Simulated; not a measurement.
Pair of molecules: CH4O (SMILES CO) (first 6 atoms) with CH4O (SMILES CO); geometry from B3LYP-D3(BJ)/def2-TZVP.
(charge 0, multiplicity 1):
```xyz
12

C      0.30473    -0.59284    -0.15163
O     -0.63316     0.23901     0.53497
H      0.06471    -1.65302    -0.03585
H      1.27615    -0.40582     0.30099
H      0.35465    -0.34186    -1.21450
H     -1.51249     0.08860     0.17306
C      0.49151     0.49285     3.92033
O     -0.19882    -0.53589     3.23758
H      1.40133     0.80595     3.39280
H      0.78278     0.10209     4.89569
H     -0.13485     1.37902     4.08011
H     -0.44901    -0.20689     2.35927
```

Monomers are frozen at their geometry in the pair; levels with a basis set take the counterpoise correction.

Correlated levels freeze the cores. CBS(a, b) extrapolates the correlation energy as X⁻³ and adds the Hartree–Fock energy of set b.

Codes used: the program.

**Question.** Predict the interaction energy from B97M-V/def2-TZVPPD.

**Answer.** -5.6 kcal/mol
